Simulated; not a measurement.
The input, for the program:

```yaml
crystal:
  periodic: [false, false, false]
  atoms:
    - {symbol: B, position_ang: [0.125044, -0.339845, 2.288251]}
    - {symbol: Ga, position_ang: [-0.039830, 0.109484, 0.442905]}
    - {symbol: Cl, position_ang: [0.036791, -0.110186, -1.666468]}
    - {symbol: H, position_ang: [0.119899, -0.052624, 3.435066]}
basis:
  gaussian: {orbitals: cc-pVDZ}
magnetization: {spin_polarized: false, initial_magnetization: 2}
hamiltonian: {xc: pbe}
correlation: {method: sc_nevpt2, electrons: outside_noble_gas, active_space: {window: {electrons: 4, orbitals: 4}}}
accuracy: high
```

```sh
$ dft run in.yaml --threads 1 --pin off --events-out ev --progress --plain --max-ram 2393MiB
```

**Question.** One thing in this input was set wrong on purpose, beside settings that are merely unusual. What is the gravest fault, and what does the program do?

**Answer.** Active space on a functional. How the run ends: refused.
```
Error: invalid value for `correlation.active_space`: it starts from restricted Hartree–Fock orbitals; set hamiltonian.xc: hf without magnetization.spin_polarized
```

Run time: the run behind this (4 atoms in its input) lasted 0.03 s of wall time on one thread of Arm Neoverse V1. The host was shared, so the time is rough. The program was a development build.
